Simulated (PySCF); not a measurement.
# Propylene oxide (C₃H₆O): NMR shifts, electronic excitations and K edges in gas and solvents, part 2 of 2

PySCF 2.14.0. Atoms count from 0.

## (6) Ultraviolet spectrum: B3LYP/def2-SVPD in cyclohexane

The job: settings as JSON, then the geometry in Å.

```
{"job": {"kind": "uv", "xc": "B3LYP", "basis": "def2-SVPD", "solvent": "cyclohexane", "nstates": 6, "ntriplets": 0}, "charge": 0, "multiplicity": 1}
C     -1.226497    -0.026195     0.029677
C      0.174196     0.378437    -0.321336
C      1.347503    -0.223576     0.314282
O      0.908092     1.067704     0.669584
H     -1.272542    -0.392217     1.065448
H     -1.585138    -0.820795    -0.642662
H     -1.912609     0.829804    -0.061449
H      0.307162     0.783611    -1.335619
H      1.204940    -1.002636     1.075293
H      2.300709    -0.274467    -0.228320
```

Level: TDDFT B3LYP/def2-SVPD, vertical, IEF-PCM cyclohexane (non-equilibrium linear response), core orbitals frozen in the response.

Output:

```text
coarse grid: 8064 points
cycle   1  E = -192.8760019529  dE =  4.434e-01  |g| = 5.608e-01  |ddm| = 4.247e+00
cycle   2  E = -192.7498160419  dE =  1.262e-01  |g| = 9.881e-01  |ddm| = 1.463e+00
cycle   3  E = -192.9396181274  dE = -1.898e-01  |g| = 9.526e-02  |ddm| = 8.934e-01
cycle   4  E = -192.9413966708  dE = -1.779e-03  |g| = 3.351e-02  |ddm| = 1.425e-01
cycle   5  E = -192.9416677331  dE = -2.711e-04  |g| = 4.870e-03  |ddm| = 4.507e-02
cycle   6  E = -192.9416722729  dE = -4.540e-06  |g| = 1.833e-03  |ddm| = 8.678e-03
final grid: 77064 points
cycle   7  E = -192.9834594557  dE = -2.604e-05  |g| = 5.226e-03  |ddm| = 6.600e-02
cycle   8  E = -192.9834526215  dE =  6.834e-06  |g| = 7.739e-03  |ddm| = 1.474e-02
cycle   9  E = -192.9834658191  dE = -1.320e-05  |g| = 9.922e-04  |ddm| = 8.284e-03
cycle  10  E = -192.9834660177  dE = -1.986e-07  |g| = 1.158e-04  |ddm| = 9.724e-04
cycle  11  E = -192.9834660196  dE = -1.850e-09  |g| = 6.556e-05  |ddm| = 2.195e-04
cycle  12  E = -192.9834660206  dE = -1.016e-09  |g| = 1.096e-05  |ddm| = 8.435e-05
cycle  13  E = -192.9834660206  dE = -2.899e-11  |g| = 1.163e-06  |ddm| = 2.087e-05
converged SCF energy = -192.9834660206

Static polarisability (au): isotropic 44.914, principal 40.813 42.311 51.618

Singlet excitations
state   eV       nm        f      main configurations
  1   7.3901    167.8   0.01666   H->L 0.96
  2   7.9091    156.8   0.01327   H->L+3 0.73, H->L+2 0.15, H->L+1 0.09
  3   7.9825    155.3   0.03166   H->L+2 0.74, H->L+3 0.19
  4   8.0456    154.1   0.03846   H->L+1 0.83
  5   8.1223    152.6   0.02108   H-1->L 0.93
  6   8.6270    143.7   0.00475   H->L+4 0.49, H->L+5 0.36
```

It took 19 s on 1 thread, shared host.

This run: HOMO -7.64 eV, LUMO 0.70 eV; lowest singlet 7.39 eV.

## (7) Ultraviolet spectrum: B3LYP/def2-SVPD in dimethylsulfoxide

Settings changed since step 6:

```diff
@@ -1,2 +1,2 @@
-{"job": {"kind": "uv", "xc": "B3LYP", "basis": "def2-SVPD", "solvent": "cyclohexane", "nstates": 6, "ntriplets": 0}, "charge": 0, "multiplicity": 1}
+{"job": {"kind": "uv", "xc": "B3LYP", "basis": "def2-SVPD", "solvent": "dimethylsulfoxide", "nstates": 6, "ntriplets": 0}, "charge": 0, "multiplicity": 1}
 C     -1.226497    -0.026195     0.029677
```

Level: TDDFT B3LYP/def2-SVPD, vertical, IEF-PCM dimethylsulfoxide (non-equilibrium linear response), core orbitals frozen in the response.

Output:

```text
coarse grid: 8064 points
cycle   1  E = -192.8834518129  dE =  4.362e-01  |g| = 5.486e-01  |ddm| = 4.246e+00
cycle   2  E = -192.7782537796  dE =  1.052e-01  |g| = 9.275e-01  |ddm| = 1.396e+00
cycle   3  E = -192.9434409404  dE = -1.652e-01  |g| = 8.890e-02  |ddm| = 8.239e-01
cycle   4  E = -192.9449863799  dE = -1.545e-03  |g| = 3.040e-02  |ddm| = 1.328e-01
cycle   5  E = -192.9452091588  dE = -2.228e-04  |g| = 4.151e-03  |ddm| = 4.092e-02
cycle   6  E = -192.9452125431  dE = -3.384e-06  |g| = 1.451e-03  |ddm| = 7.195e-03
final grid: 77064 points
cycle   7  E = -192.9869790937  dE = -2.650e-05  |g| = 4.958e-03  |ddm| = 6.589e-02
cycle   8  E = -192.9869733037  dE =  5.790e-06  |g| = 7.293e-03  |ddm| = 1.354e-02
cycle   9  E = -192.9869847673  dE = -1.146e-05  |g| = 9.378e-04  |ddm| = 7.574e-03
cycle  10  E = -192.9869849442  dE = -1.769e-07  |g| = 9.735e-05  |ddm| = 9.264e-04
cycle  11  E = -192.9869849456  dE = -1.386e-09  |g| = 5.502e-05  |ddm| = 1.927e-04
cycle  12  E = -192.9869849463  dE = -7.207e-10  |g| = 8.342e-06  |ddm| = 7.268e-05
converged SCF energy = -192.9869849463

Static polarisability (au): isotropic 52.649, principal 48.674 50.168 59.104

Singlet excitations
state   eV       nm        f      main configurations
  1   7.5088    165.1   0.01012   H->L 0.92
  2   7.9396    156.2   0.02406   H->L+1 0.74, H->L+3 0.14
  3   8.1179    152.7   0.03698   H->L+3 0.75, H->L+1 0.10, H->L+2 0.08
  4   8.1907    151.4   0.01633   H-1->L 0.63, H->L+2 0.32
  5   8.2202    150.8   0.05025   H->L+2 0.50, H-1->L 0.30, H->L+1 0.09
  6   8.6786    142.9   0.02368   H-1->L+1 0.61, H->L+4 0.14
```

Run time: 19 s. Hardware: 1 thread, shared host.

In short: HOMO -7.71 eV, LUMO 0.81 eV; lowest singlet 7.51 eV.

## (8) Core excitations: BHandHLYP/aug-pcX-1+pcseg-1

Settings changed since step 7:

```diff
@@ -1,2 +1,2 @@
-{"job": {"kind": "uv", "xc": "B3LYP", "basis": "def2-SVPD", "solvent": "dimethylsulfoxide", "nstates": 6, "ntriplets": 0}, "charge": 0, "multiplicity": 1}
+{"job": {"kind": "xas", "xc": "BHandHLYP", "basis": {"default": "aug-pcX-1", "H": "pcseg-1"}}, "charge": 0, "multiplicity": 1}
 C     -1.226497    -0.026195     0.029677
```

Level: core-valence-separated TDA BHandHLYP/aug-pcX-1 H:pcseg-1, K edges, non-relativistic, gas phase.

Output:

```text
coarse grid: 8064 points
cycle   1  E = -192.8765943588  dE =  5.919e-01  |g| = 5.499e-01  |ddm| = 3.287e+00
cycle   2  E = -192.8493903314  dE =  2.720e-02  |g| = 7.076e-01  |ddm| = 8.515e-01
cycle   3  E = -192.9365415034  dE = -8.715e-02  |g| = 5.202e-02  |ddm| = 4.633e-01
cycle   4  E = -192.9369896722  dE = -4.482e-04  |g| = 2.085e-02  |ddm| = 6.453e-02
cycle   5  E = -192.9370869956  dE = -9.732e-05  |g| = 4.555e-03  |ddm| = 2.256e-02
cycle   6  E = -192.9370918301  dE = -4.835e-06  |g| = 5.987e-04  |ddm| = 4.836e-03
final grid: 77064 points
cycle   7  E = -192.9677329921  dE = -5.524e-05  |g| = 2.680e-03  |ddm| = 2.953e-02
cycle   8  E = -192.9677332586  dE = -2.665e-07  |g| = 2.177e-03  |ddm| = 4.670e-03
cycle   9  E = -192.9677342290  dE = -9.704e-07  |g| = 4.755e-04  |ddm| = 2.208e-03
cycle  10  E = -192.9677342594  dE = -3.046e-08  |g| = 2.382e-04  |ddm| = 4.511e-04
cycle  11  E = -192.9677342698  dE = -1.032e-08  |g| = 1.874e-05  |ddm| = 1.649e-04
cycle  12  E = -192.9677342698  dE = -9.021e-11  |g| = 1.079e-05  |ddm| = 2.927e-05
converged SCF energy = -192.9677342698

C K edge
   eV          f      from atoms
  285.545   0.01076   C0
  286.225   0.02671   C0
  286.255   0.02910   C0
  286.558   0.04330   C2
  286.845   0.00472   C0
  286.939   0.06093   C1
  287.070   0.01188   C2
  287.248   0.02129   C1
  287.301   0.00582   C0
  287.471   0.03035   C2
  287.544   0.00090   C0
  287.740   0.00579   C0
  287.940   0.00183   C0
  287.983   0.01372   C1
  288.208   0.02223   C2
  288.233   0.00153   C0

O K edge
   eV          f      from atoms
  533.038   0.03763   O3
  533.545   0.04188   O3
  534.330   0.00233   O3
  534.664   0.00022   O3
  534.828   0.00107   O3
  535.511   0.00760   O3
  535.807   0.00470   O3
  536.071   0.00025   O3
```

It took 18 s on 1 thread, shared host.

## (9) Comparing the runs: NMR shifts

Shifts (ppm) of some atoms, chosen among heavy atoms and hydrogens apart, with basis size and wall time:

| run | C2 | C1 | C0 | H7 | H9 | H8 | O3 | functions | time |
| --- | --- | --- | --- | --- | --- | --- | --- | --- | --- |
| PBE0/pcSseg-1 in cyclohexane | 46.4 | 46.2 | 20.2 | 2.61 | 2.55 | 2.19 | 20.9 | 98 | 16 s |
| PBE0/pcSseg-1 in dimethylsulfoxide | 47.1 | 47.2 | 20.4 | 2.76 | 2.68 | 2.34 | 19.5 | 98 | 14 s |

The continuum's effect on the ground state:

| solvent | ε | polarisation energy (Eh) | μ (D) |
| --- | --- | --- | --- |
| cyclohexane | 2.02 | -0.0024 | 2.20 |
| dimethylsulfoxide | 46.83 | -0.0067 | 2.51 |

## (10) Side by side: electronic excitations

Excitations and ground-state properties, with basis size and wall time:

| run | lowest singlet (eV) | brightest (eV) | f | gap (eV) | α (Å³) | μ (D) | functions | time |
| --- | --- | --- | --- | --- | --- | --- | --- | --- |
| B3LYP/def2-SVPD | 7.30 | 7.94 | 0.031 | 8.22 | 6.03 | 1.97 | 131 | 22 s |
| B3LYP/def2-SVPD in cyclohexane | 7.39 | 8.05 | 0.038 | 8.35 | 6.66 | 2.19 | 131 | 19 s |
| B3LYP/def2-SVPD in dimethylsulfoxide | 7.51 | 8.22 | 0.050 | 8.52 | 7.80 | 2.58 | 131 | 19 s |

The continuum's effect on the ground state:

| solvent | ε | polarisation energy (Eh) | μ (D) |
| --- | --- | --- | --- |
| cyclohexane | 2.02 | -0.0024 | 2.19 |
| dimethylsulfoxide | 46.83 | -0.0069 | 2.58 |

## (11) Results

What follows sums up all 2 parts.

| quantity | value |
| --- | --- |
| point group | C1 |
| rotational constants (main isotopes) | 18.48, 6.69, 5.99 GHz |
| 13C shifts against TMS (PBE0/pcSseg-1, cyclohexane) | 46.4, 46.2, 20.2 ppm |
| 1H shifts against TMS (PBE0/pcSseg-1, cyclohexane, means over atoms taken as alike) | 2.61, 2.55, 2.19, 1.25 ppm |
| 17O shifts against H2O (PBE0/pcSseg-1, cyclohexane) | 20.9 ppm |
| lowest singlet (B3LYP/def2-SVPD) | 7.30 eV (170 nm), f = 0.015 |
| brightest single state of those computed | state 3, 7.94 eV, f = 0.031 |
| C K edge | first line 285.55 eV, strongest 286.94 eV (f = 0.061) |
| O K edge | first line 533.04 eV, strongest 533.54 eV (f = 0.042) |
| range of the shift of O3 | 19.5 to 20.9 ppm |
| range of the lowest singlet | 7.30 to 7.51 eV |

The optimisation took 4 steps and gained 0.029 eV; among the close pairs (by a distance rule), C1–O3 changed most, from 1.398 to 1.413 Å. No frequency check was run at this level, so the end point may be a saddle. At PBE0/pcSseg-1: The largest span, 269 ppm, is at O3, where the paramagnetic term is -79 ppm. The lowest singlet, at 7.30 eV, is HOMO→LUMO 0.98 and is weak; of the 6 states computed, the strongest absorption comes from states 3 to 4 together at 7.94 eV. States above −ε(HOMO) lie where TDDFT describes them poorly and they hang on the basis; the brightest is among them. At the C edge the strongest single line lifts a 1s electron of C1 into several orbitals, led by LUMO+11 (weight 0.30), 1.4 eV above the first line. At the O edge the strongest single line lifts a 1s electron of O3 into several orbitals, led by LUMO+7 (weight 0.25), 0.5 eV above the first line. Absolute edge energies from this method are off by several eV; spacings are better. Across the 2 runs the shift of O3 moves most, between 19.5 (PBE0/pcSseg-1 in dimethylsulfoxide) and 20.9 ppm (PBE0/pcSseg-1 in cyclohexane). The continuum holds electrostatics alone: no hydrogen bonds to the solvent, and the gas-phase geometry is kept.
